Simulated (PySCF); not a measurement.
Isomers of C4H9P, mass 88.044 u with the commonest isotopes. Method: PySCF, PBE0-D3(BJ)/def2-SVP geometry optimisation, gas phase. One conformer each, none proved a minimum here; rigid rotors.

Question: Order these by rotational constant A, largest first.
A. `[H]/[P:5]=[C:3](\[CH2:2][CH3:1])[CH3:4]` with C1–C2–C3–C4 70°
B. `[CH2:1]=[CH:2][P:3]([CH3:4])[CH3:5]` with C1–C2–P3–C4 19°
C. `[CH3:1][CH2:2][P:3]1[CH2:4][CH2:5]1` with C1–C2–P3–C4 -94°

Answer: C (8288 MHz), A (5826 MHz), B (5421 MHz).

Question: Order these by rotational constant B, largest first.
A. `[CH3:1][CH2:2][P:3]1[CH2:4][CH2:5]1` with C1–C2–P3–C4 -94°
B. `[CH2:1]=[CH:2][P:3]([CH3:4])[CH3:5]` with C1–C2–P3–C4 19°
C. `[H]/[P:5]=[C:3](\[CH2:2][CH3:1])[CH3:4]` with C1–C2–C3–C4 70°

Answer: B (3070 MHz), C (2589 MHz), A (2495 MHz).

Question: Order these by out-of-plane moment Σ m c² = (Ia + Ib − Ic)/2, largest first.
A. `[CH2:1]=[CH:2][P:3]([CH3:4])[CH3:5]` with C1–C2–P3–C4 19°
B. `[CH3:1][CH2:2][P:3]1[CH2:4][CH2:5]1` with C1–C2–P3–C4 -94°
C. `[H]/[P:5]=[C:3](\[CH2:2][CH3:1])[CH3:4]` with C1–C2–C3–C4 70°

Answer: B (27.08 u·Å²), A (22.37 u·Å²), C (15.30 u·Å²).

```json
{"SMILES": "C=CP(C)C", "point group": "C1", "Ia (u·Å²)": "93.22", "Ib (u·Å²)": "164.61", "Ic (u·Å²)": "213.08", "κ": "-0.54", "μa (D)": "0.10", "μb (D)": "0.12", "μc (D)": "1.17"}
{"SMILES": "[H]/P=C(/C)CC", "point group": "C1", "Ia (u·Å²)": "86.75", "Ib (u·Å²)": "195.21", "Ic (u·Å²)": "251.36", "κ": "-0.70", "μa (D)": "1.87", "μb (D)": "0.33", "μc (D)": "0.36"}
{"SMILES": "CCP1CC1", "point group": "C1", "Ia (u·Å²)": "60.98", "Ib (u·Å²)": "202.55", "Ic (u·Å²)": "209.37", "κ": "-0.97", "μa (D)": "0.22", "μb (D)": "0.76", "μc (D)": "1.01"}
```

Run times: 3 timed runs behind this (PBE0-D3(BJ)/def2-SVP geometry optimisation; inputs of 14 atoms) took 37 to 47 s of wall time each, on one thread of various Arm Neoverse and Intel Xeon processors. The hosts were shared with other jobs, which can slow a run.
